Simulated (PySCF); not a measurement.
**How good is the calculation?**

Geometry (Å), atoms numbered from 1 in this order:
```xyz
15

C     2.128   -0.275    0.537
C     1.249    0.484   -0.444
N    -0.084   -0.058   -0.560
C    -1.144    0.482    0.105
C    -2.445   -0.275   -0.039
O    -1.050    1.487    0.781
H     1.675   -0.272    1.540
H     2.269   -1.324    0.229
H     3.123    0.190    0.611
H     1.123    1.524   -0.110
H     1.715    0.510   -1.443
H    -0.214   -0.929   -1.056
H    -2.592   -0.907    0.851
H    -3.269    0.449   -0.068
H    -2.484   -0.915   -0.933
```

Measured values that the calculation should reproduce: δ ¹³C C2 34.4; C1 14.6; δ ¹H H10/H11 3.26; H7/H8/H9 1.14 ppm (measured; solution, not stated per compound (mostly CDCl3 or CCl4); Pretsch, Buehlmann, Badertscher, Structure Determination of Organic Compounds, 4th ed. (2009)).

- geometry: PBE0-D3(BJ)/def2-SVP
- shielding tensors at PBE0/pcSseg-1 (GIAO)
- run in PySCF
- rapidly exchanging positions averaged, one computed conformer, no solvent, non-relativistic Hamiltonian

Problem. How close does the calculation come?

Solution. 
Reference values: measured (solution, not stated per compound (mostly CDCl3 or CCl4); Pretsch, Buehlmann, Badertscher, Structure Determination of Organic Compounds, 4th ed. (2009)).
| atoms | quantity | reference | computed | computed, scaled |
| --- | --- | --- | --- | --- |
| C2 | δ ¹³C | 34.4 | 34.1 | 32.4 |
| C1 | δ ¹³C | 14.6 | 18.0 | 16.8 |
| H10/H11 | δ ¹H | 3.26 | 3.24 | 3.29 |
| H7/H8/H9 | δ ¹H | 1.14 | 0.97 | 1.14 |

Computed shifts are σ(ref) − σ with the named reference compound (TMS for H and C) calculated as an isolated molecule at the same level. The measured values may be among those fitted. Shieldings were converted by linear fits to measured shifts (mostly CDCl3, TMS scale, for H and C): ¹³C (scatter 2.0 ppm rms, 2.2 ppm with the 3 outliers that the fit left out); ¹H (scatter 0.21 ppm rms). Occasional misses reach two or three times the rms, and more in compound classes unlike the fitted ones. H not on carbon is unscaled (vs computed TMS).

Problem. How far are the unscaled ¹³C shifts from the references?

Solution. Mean signed difference +1.55 ppm, mean absolute 1.85 ppm over 2 comparisons; the largest is +3.4 ppm at C1 (methyl carbon).

Problem. How far are the unscaled ¹H shifts from the references?

Solution. Mean signed difference -0.09 ppm, mean absolute 0.09 ppm over 2 comparisons; the largest is -0.17 ppm at H7/H8/H9 (hydrogen on a methyl carbon).

The protons averaged at δ 3.24 differ by 1.8 ppm in this conformer, so that average is uncertain.

Cost: the PBE0/pcSseg-1 NMR shielding run behind this (15 atoms in its input) took 15 s of wall time on one thread (processor not recorded).
